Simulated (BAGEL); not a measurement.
# ROHF/aug-cc-pVTZ (density fitting with cc-pvqz-jkfit) run of SiCl (SMILES [Si]Cl)

What is the vertical doublet–quartet gap of SiCl at ROHF/aug-cc-pVTZ (density fitting with cc-pvqz-jkfit)? 

The results are computed with BAGEL 1.2.2.

6 further runs of the same task are left out: 2 that didn't finish, 4 set aside as unsound or not needed.

### 1 Starting point

SiCl: 2 atoms, total charge 0, spin state doublet. As SMILES, `[Si]Cl`. Geometry: relaxed at PBE0-D4/def2-TZVP.

Bond lengths: Si1–Cl2 2.067 Å.

### 2 A single-point energy at ROHF/aug-cc-pVTZ (density fitting with cc-pvqz-jkfit)

calc.json

```json
{ "bagel": [

{
  "title": "molecule",
  "basis": "aug-cc-pvtz.json",
  "df_basis": "cc-pvqz-jkfit",
  "angstrom": true,
  "geometry": [
    { "atom": "Si", "xyz": [       0.881810,      -0.293660,       0.452120 ] },
    { "atom": "Cl", "xyz": [      -0.881810,       0.293660,      -0.452120 ] }
  ]
},

{ "title": "rohf", "nopen": 1 },

{ "title": "print", "file": "orbitals.molden", "orbitals": true }

]}
```

The basis set aug-cc-pVTZ is read from a file made from the Basis Set Exchange's data (not shown).

On the command line:

```console
$ BAGEL_NUM_THREADS=1 BAGEL calc.json > calc.out
```

Standard output:

```text
* using 1 threads per process

  ===============================================================
  ===============================================================

  *** Geometry ***

  { "atom" : "Si", "xyz" : [      1.666379,     -0.554937,      0.854383 ] },
  { "atom" : "Cl", "xyz" : [     -1.666379,      0.554937,     -0.854383 ] },

  Number of auxiliary basis functions:      296

  Since a DF basis is specified, we compute 2- and 3-index integrals:
    o Being stored without compression. Storage requirement is 0.024 GB

  Number of basis functions:      100
  Number of electrons      :       31

    * METHOD: MOLECULE                             0.16

  *** Open-shell HF ***

  === Nuclear Repulsion ===
    60.9276139950

      * DIIS with orbital gradients will be used.

  === ROHF iteration (aug-cc-pvtz.json) ===
      0       -748.41328701          0.01307336           0.08
      1       -748.44173556          0.00679361           0.08
      2       -748.44724974          0.00293497           0.09
      3       -748.44861915          0.00061522           0.09
      4       -748.44876278          0.00014205           0.08
      5       -748.44878086          0.00005354           0.08
      6       -748.44878350          0.00000521           0.10
      7       -748.44878457          0.00000188           0.08
      8       -748.44878454          0.00000062           0.08
      9       -748.44878453          0.00000016           0.09
     10       -748.44878451          0.00000004           0.09
     11       -748.44878451          0.00000002           0.09
     12       -748.44878451          0.00000001           0.09
    * SCF iteration converged.

    * S^2 (ROHF) is 0.7500

    * Permanent dipole moment:
           (   -0.330637,     0.110109,    -0.169524) a.u.

    * METHOD: ROHF                                 1.31

    * METHOD: PRINT                                0.02

  ===============================================================
```

Wall time 3.6 s (1 thread of Intel Xeon 6975P-C (Granite Rapids), shared host); peak memory 0.081 GiB.

### 3 The quartet, same level

input.json

```json
{ "bagel": [

{
  "title": "molecule",
  "basis": "aug-cc-pvtz.json",
  "df_basis": "cc-pvqz-jkfit",
  "angstrom": true,
  "geometry": [
    { "atom": "Si", "xyz": [    0.881810,   -0.293660,    0.452120 ] },
    { "atom": "Cl", "xyz": [   -0.881810,    0.293660,   -0.452120 ] }
  ]
},
{ "title": "rohf", "nopen": 3 },
{ "title": "print", "file": "orbitals.molden", "orbitals": true }

]}
```

The basis set aug-cc-pVTZ is read from a file made from the Basis Set Exchange's data (not shown).

On the command line:

```console
$ BAGEL_NUM_THREADS=1 BAGEL input.json > input.out
```

Standard output:

```text
* using 1 threads per process

  ===============================================================
  ===============================================================

  *** Geometry ***

  { "atom" : "Si", "xyz" : [      1.666379,     -0.554937,      0.854383 ] },
  { "atom" : "Cl", "xyz" : [     -1.666379,      0.554937,     -0.854383 ] },

  Number of auxiliary basis functions:      296

  Since a DF basis is specified, we compute 2- and 3-index integrals:
    o Being stored without compression. Storage requirement is 0.024 GB

  Number of basis functions:      100
  Number of electrons      :       31

    * METHOD: MOLECULE                             0.14

  *** Open-shell HF ***

  === Nuclear Repulsion ===
    60.9276139950

      * DIIS with orbital gradients will be used.

  === ROHF iteration (aug-cc-pvtz.json) ===
      0       -748.32036246          0.00948847           0.09
      1       -748.35715512          0.00545102           0.07
      2       -748.36855630          0.00314453           0.07
      3       -748.37269774          0.00185117           0.07
      4       -748.37540979          0.00040631           0.08
      5       -748.37585015          0.00017727           0.09
      6       -748.37585585          0.00006607           0.09
      7       -748.37585373          0.00001497           0.09
      8       -748.37586000          0.00000585           0.09
      9       -748.37585998          0.00000182           0.10
     10       -748.37586050          0.00000035           0.10
     11       -748.37586043          0.00000009           0.10
     12       -748.37586044          0.00000003           0.10
     13       -748.37586044          0.00000001           0.10
    * SCF iteration converged.

    * S^2 (ROHF) is 3.7500

    * Permanent dipole moment:
           (   -0.451924,     0.150500,    -0.231710) a.u.

    * METHOD: ROHF                                 1.44

    * METHOD: PRINT                                0.02

  ===============================================================
```

It took 3.6 s on 1 thread of Intel Xeon 6975P-C (Granite Rapids), shared host; peak memory 0.14 GiB.

### 4 Results

Level: ROHF/aug-cc-pVTZ (density fitting with cc-pvqz-jkfit).

```
                                        quantity          value
                           doublet: total energy  -748.44878 Eh
                          doublet: dipole moment         0.99 D
                                   doublet: ⟨S²⟩          0.750
                           quartet: total energy  -748.37586 Eh
                          quartet: dipole moment         1.35 D
                                   quartet: ⟨S²⟩          3.750
vertical energy of the quartet above the doublet       1.984 eV
```

What this shows: At this shape the quartet lies 1.98 eV (46 kcal/mol) above the doublet.
